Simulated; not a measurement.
Stretching the N1–H2 bond in NH2 (SMILES [NH2]) (multiplicity 2 held, fragments rigid). Energies count from the point at 1.028 Å.
Geometry at that point (charge 0, multiplicity 2):
```
atom    x (Å)    y (Å)   z (Å)
----  -------  -------  ------
N     -0.0006   0.1419  0.0000
H     -0.8040  -0.5001  0.0000
H      0.8084  -0.4930  0.0000
```

R- and RO- levels are restricted; in cc, def2 and unpolarised 6-31G sets they are followed outwards from rest. U- levels take the lowest unrestricted solution at each point, which mixes spins at long bonds. Active spaces are followed from a long bond inwards. Curves can end on different states.

Cores are frozen in the correlated methods.

Run with an electronic-structure code (Gaussian orbitals).

Problem. Estimate the energy at R = 3.291 Å that FIC-MRCISD+Q on CASSCF(3,3)/cc-pVTZ returns for this input.

Solution. 95.2 kcal/mol

Problem. Estimate the energy at R = 3.291 Å that U-B3LYP/cc-pVTZ returns for this input.

Solution. 98.7 kcal/mol

Problem. What energy at R = 3.291 Å does RO-PBE/cc-pVTZ give?

Solution. 137.7 kcal/mol

Doubts at one or more of the structures used: a restricted determinant that unrestricted orbitals would lower (RO-PBE/cc-pVTZ); a spin-contaminated determinant (U-B3LYP/cc-pVTZ).

The program is a quantum-chemistry and plane-wave code.
